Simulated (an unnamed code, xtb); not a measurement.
## Relative energy of two isomers of CH5NSi−

Structure a is the doublet with the links of `[CH2][N-][SiH3]` and structure b is the doublet with the links of `C[SiH][NH-]`. Both are isolated ions in the gas phase, relaxed with BLYP-D3(BJ)/def2-SVPD; the shapes shown needn't be the lowest conformers.

a (Å):

```json
{"atom": "C", "x (Å)": "-2.5156", "y (Å)": "-0.5188", "z (Å)": "2.0067"}
{"atom": "N", "x (Å)": "-2.6599", "y (Å)": "0.7838", "z (Å)": "1.6175"}
{"atom": "Si", "x (Å)": "-3.2290", "y (Å)": "1.2969", "z (Å)": "0.0980"}
{"atom": "H", "x (Å)": "-2.1050", "y (Å)": "-0.7444", "z (Å)": "3.0100"}
{"atom": "H", "x (Å)": "-2.6491", "y (Å)": "-1.3946", "z (Å)": "1.3313"}
{"atom": "H", "x (Å)": "-3.2351", "y (Å)": "2.8083", "z (Å)": "0.0097"}
{"atom": "H", "x (Å)": "-2.4425", "y (Å)": "0.8309", "z (Å)": "-1.1481"}
{"atom": "H", "x (Å)": "-4.6604", "y (Å)": "0.8734", "z (Å)": "-0.3053"}
```

b (Å):

```xyz
8

C    -2.9860    1.3570    0.0539
N    -2.8963   -0.5641    2.5412
Si   -2.5804   -0.3940    0.8695
H    -4.0314    1.6732    0.2765
H    -2.8624    1.3221   -1.0516
H    -2.3093    2.1475    0.4409
H    -3.5703   -1.3101    0.1254
H    -2.4450    0.1576    3.1255
```

Runs give these differences E(b) − E(a): GFN2-xTB +0.892 eV; HF/STO-3G −0.430 eV (at GFN2-xTB geometries); r2SCAN-D4/def2-SVPD −0.638 eV (at GFN2-xTB geometries).

Problem. Estimate which is lower in electronic energy at CCSD(T)/def2-SVPD + ΔMP2/def2-TZVPPD, and by roughly how much.

Solution. The CCSD(T)/def2-SVPD + ΔMP2/def2-TZVPPD calculation puts structure b lower, by 0.691 eV.

Level by level:

```json
{"level": "GFN2-xTB", "geometry": "GFN2-xTB", "E(b) − E(a) (eV)": "+0.892", "departure from the last row (eV)": "+1.582", "job, with rough time for the two": "optimisation"}
{"level": "HF/STO-3G", "geometry": "GFN2-xTB", "E(b) − E(a) (eV)": "−0.430", "departure from the last row (eV)": "+0.260", "job, with rough time for the two": "single point, 0.22 s"}
{"level": "r2SCAN-D4/def2-SVPD", "geometry": "GFN2-xTB", "E(b) − E(a) (eV)": "−0.638", "departure from the last row (eV)": "+0.052", "job, with rough time for the two": "single point, 5.5 s"}
{"level": "BLYP-D3(BJ)/def2-SVPD", "geometry": "BLYP-D3(BJ)/def2-SVPD", "E(b) − E(a) (eV)": "−0.560", "departure from the last row (eV)": "+0.131", "job, with rough time for the two": "optimisation, 47 s"}
{"level": "HF/def2-SVPD", "geometry": "BLYP-D3(BJ)/def2-SVPD", "E(b) − E(a) (eV)": "−0.402", "departure from the last row (eV)": "+0.289", "job, with rough time for the two": "part of the CCSD(T) run"}
{"level": "MP2/def2-SVPD", "geometry": "BLYP-D3(BJ)/def2-SVPD", "E(b) − E(a) (eV)": "−0.675", "departure from the last row (eV)": "+0.016", "job, with rough time for the two": "part of the CCSD(T) run"}
{"level": "CCSD(T)/def2-SVPD", "geometry": "BLYP-D3(BJ)/def2-SVPD", "E(b) − E(a) (eV)": "−0.655", "departure from the last row (eV)": "+0.036", "job, with rough time for the two": "single point"}
{"level": "CCSD(T)/def2-SVPD + ΔMP2/def2-TZVPPD", "geometry": "BLYP-D3(BJ)/def2-SVPD", "E(b) − E(a) (eV)": "−0.691", "departure from the last row (eV)": "", "job, with rough time for the two": "single point, 57 s"}
```

As drawn, b has 1 C–Si, 1 C–H, 1 N–H in place of 1 C–N, 2 Si–H.

GFN2-xTB puts the two in the other order. The largest departure from CCSD(T)/def2-SVPD + ΔMP2/def2-TZVPPD is that of GFN2-xTB, 1.582 eV. The last row adds to CCSD(T) the change of the MP2 difference between the two basis sets, here −0.036 eV.

With harmonic frequencies from BLYP-D3(BJ)/def2-SVPD (ideal gas, rigid rotor, one conformer each, 298.15 K, 1 atm): the zero-point term adds +0.166 eV; ΔH is −0.539 and ΔG −0.507 eV.

Open shells are spin-unrestricted. The correlated steps freeze 7 core orbitals. Mirror images aren't counted in ΔG. Codes used: unnamed code, xtb 6.7.1; the last row on 2 threads of Arm Neoverse V1 on a shared host.
